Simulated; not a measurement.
**One shape, several levels: NO2F (nitryl fluoride)**

We compute a comparison of 6 runs (UHF/STO-3G, BHLYP/STO-3G, PBE0/STO-3G, UPBE/STO-3G, UMP2/STO-3G, CCSD/STO-3G) of NO2F (nitryl fluoride). 

Program for the calculation: unnamed code.

58 further runs of the same task are left out: 10 that didn't finish, 48 set aside as unsound or not needed.

## (1) The system as given

NO2F: 4 atoms, total charge 0, spin state singlet. SMILES: `O=[N+]([O-])F`. The N2–O1 distance was set to 2.863 Å, away from the relaxed value. At this shape a bond of the SMILES string is far longer than usual.

Bond lengths: N2–O3 1.145 Å. A long bond or contact: N2–F4 1.545 Å.

## (2) The energy at UHF/STO-3G (run 1)

File molecule.yaml:

```yaml
crystal:
  periodic: [false, false, false]
  atoms:
    - {symbol: O, position_ang: [0.307283, 1.312220, 2.606094]}
    - {symbol: N, position_ang: [0.109710, -0.098240, 0.122020]}
    - {symbol: O, position_ang: [0.475520, -1.064170, -0.373030]}
    - {symbol: F, position_ang: [-0.773970, 0.696460, -0.864650]}
basis:
  gaussian:
    orbitals: STO-3G
magnetization:
  spin_polarized: true
hamiltonian:
  xc: hf
accuracy: high
```

On the command line:

```sh
dft run molecule.yaml --threads 1 --pin off --max-ram 2610MiB --events-out events.jsonl --progress --plain --runs-dir runs
```

The program printed:

```text
Warning: RAYON_NUM_THREADS=1 ignored (pool sized by the plan → 1); use --threads N
Functional definition: HF
  name "HF"
  exchange = exact_x
  correlation = 0
334 factors; integrals over basis functions are off by at most 2.9e-8 eV
mean field evaluation 1: about -8110.5456 eV, gradient 4.8e1 eV
mean field evaluation 2: about -8110.6303 eV, gradient 4.8e1 eV
mean field evaluation 4: about -8086.4250 eV, gradient 1.5e1 eV
mean field evaluation 8: about -8140.5146 eV, gradient 9.7e-1 eV
mean field evaluation 16: about -8143.2480 eV, gradient 3.3e-1 eV
mean field evaluation 32: about -8143.5665 eV, gradient 2.6e0 eV
mean field evaluation 64: about -8143.8898 eV, gradient 2.6e-3 eV
mean field evaluation 96: about -8143.8174 eV, gradient 1.5e0 eV
mean field evaluation 128: about -8143.1506 eV, gradient 1.0e0 eV
mean field evaluation 160: about -8142.5128 eV, gradient 3.2e-1 eV
mean field evaluation 192: about -8142.2568 eV, gradient 2.6e0 eV
mean field evaluation 224: about -8142.6875 eV, gradient 8.6e0 eV
mean field evaluation 256: about -8139.7133 eV, gradient 3.3e0 eV
mean field evaluation 288: about -8136.8176 eV, gradient 7.7e0 eV
mean field evaluation 320: about -8143.8908 eV, gradient 1.4e-1 eV
mean field evaluation 352: about -8140.5325 eV, gradient 1.9e-6 eV
mean field evaluation 384: about -8142.3853 eV, gradient 1.2e-2 eV
mean field evaluation 416: about -8128.4158 eV, gradient 2.2e1 eV
mean field evaluation 448: about -8139.5338 eV, gradient 2.1e1 eV
mean field -8143.89108887 eV, -299.2824773884 hartree, gradient 2.3e-8 eV, S^2 2.142809; 11 other end points of the search recorded, 0 dependent functions left out
reference -8143.89108887 eV, -299.2824773884 hartree; 16, 16 occupied and 4, 4 virtual orbitals, 334 factors
Total energy: -8143.89108887 eV, -299.2824773884 hartree
```

It took 1.6 s on 1 thread of Arm Neoverse V1, shared host.

## (3) The energy at BHLYP/STO-3G (run 2)

File input.yaml:

```yaml
crystal:
  periodic: [false, false, false]
  atoms:
    - {symbol: O, position_ang: [0.307283, 1.312220, 2.606094]}
    - {symbol: N, position_ang: [0.109710, -0.098240, 0.122020]}
    - {symbol: O, position_ang: [0.475520, -1.064170, -0.373030]}
    - {symbol: F, position_ang: [-0.773970, 0.696460, -0.864650]}
basis:
  gaussian:
    orbitals: STO-3G
hamiltonian:
  xc: {name: BHLYP}
accuracy: high
```

On the command line:

```sh
dft run input.yaml --threads 1 --pin off --max-ram 2610MiB --events-out events.jsonl --progress --plain --runs-dir runs
```

The program printed:

```text
Warning: RAYON_NUM_THREADS=1 ignored (pool sized by the plan → 1); use --threads N
Functional definition: BHLYP
  name "BHLYP"
  parameter a = 0.5
  exchange = (1 - a)*b88_x + a*exact_x
  correlation = lyp_c
334 factors; integrals over basis functions are off by at most 2.9e-8 eV
mean field evaluation 1: about -8137.5858 eV, gradient 6.8e1 eV
mean field evaluation 2: about -7949.3483 eV, gradient 3.9e1 eV
mean field evaluation 4: about -8116.7180 eV, gradient 2.3e1 eV
mean field evaluation 8: about -8171.8166 eV, gradient 1.8e0 eV
mean field evaluation 16: about -8171.8802 eV, gradient 4.5e-5 eV
mean field evaluation 32: about -8171.8728 eV, gradient 1.4e-1 eV
mean field -8171.88022949 eV, -300.3110593344 hartree, gradient 3.3e-8 eV, S^2 0.000000; 4 other end points of the search recorded, 0 dependent functions left out
reference -8171.88024272 eV, -300.3110598205 hartree; 16, 16 occupied and 4, 4 virtual orbitals, 334 factors
Total energy: -8171.88024272 eV, -300.3110598205 hartree
```

It took 2.8 s on 1 thread of Arm Neoverse V1, shared host; peak memory 0.091 GiB.

Runs 3 to 5 aren't shown in full; the table further down has their settings and results.

## (4) The energy at CCSD/STO-3G (run 6)

File job.yaml:

```yaml
crystal:
  periodic: [false, false, false]
  atoms:
    - {symbol: O, position_ang: [0.307283, 1.312220, 2.606094]}
    - {symbol: N, position_ang: [0.109710, -0.098240, 0.122020]}
    - {symbol: O, position_ang: [0.475520, -1.064170, -0.373030]}
    - {symbol: F, position_ang: [-0.773970, 0.696460, -0.864650]}
basis:
  gaussian: {orbitals: STO-3G}
correlation: {method: ccsd, frozen_orbitals: {F: 1, "N": 1, O: 1}}
accuracy: high
scf: {omitted_lower_state_checks: [cluster_reference, increment]}
```

On the command line:

```sh
dft run job.yaml --threads 1 --pin off --max-ram 2610MiB --events-out events.jsonl --progress --plain --runs-dir runs
```

The program printed:

```text
Warning: RAYON_NUM_THREADS=1 ignored (pool sized by the plan → 1); use --threads N
[... 15 lines left out ...]
4 core orbitals not correlated: weight in the atoms' cores, before any rotation towards them, 1.000 or more for the frozen orbitals, at most 0.000 for the correlated occupied ones
[... 155 lines left out ...]
Total energy: -8146.81936277 eV, -299.3900894692 hartree
Checks for a lower state left out: cluster_reference, increment
```

Run time: 0.72 s. Hardware: 1 thread of Arm Neoverse V1, shared host.

## (5) Overview of the runs

```
run         level  frozen core orbitals  energy (Eh)  wall time
  1    UHF/STO-3G                     –  -299.282477      1.6 s
  2  BHLYP/STO-3G                     –  -300.311060      2.8 s
  3   PBE0/STO-3G                     –  -300.150926      2.6 s
  4   UPBE/STO-3G                     –  -300.210499       58 s
  5   UMP2/STO-3G                     4  -299.370718      1.6 s
  6   CCSD/STO-3G                     4  -299.390089     0.72 s
```

## (6) Outcome

| quantity | value |
| --- | --- |
| run 6: total energy | -299.39009 Eh |
| run 6: correlation energy (4 core orbitals frozen) | -231.0 mEh |
| run 6: T1 diagnostic | 0.019 |

In words: Below the UHF energy at the same shape and in the same basis (STO-3G): UMP2 -88.2 mEh; CCSD -107.6 mEh. Some of these start from another determinant than that one, so these aren't their correlation energies. Totals of different functionals can't be ranked against each other. In run 6 the log says that unrestricted orbitals would lower the reference, so the values rest on an unstable closed-shell determinant (other closed-shell runs at this shape may share the fault). In runs 1, 2, 3, 4, 5, 6 the basis is minimal, so the values are rough. In runs 2, 3, 6 a closed-shell determinant meets a far-stretched bond, which it describes badly. Spin contamination of the reference: run 1 ⟨S²⟩ = 2.14, run 5 ⟨S²⟩ = 2.14, run 4 ⟨S²⟩ = 1.00. Where it is this large, the reference is a mixture of spin states, and values that rest on it are in doubt. All runs together took 67 s, the longest 58 s.
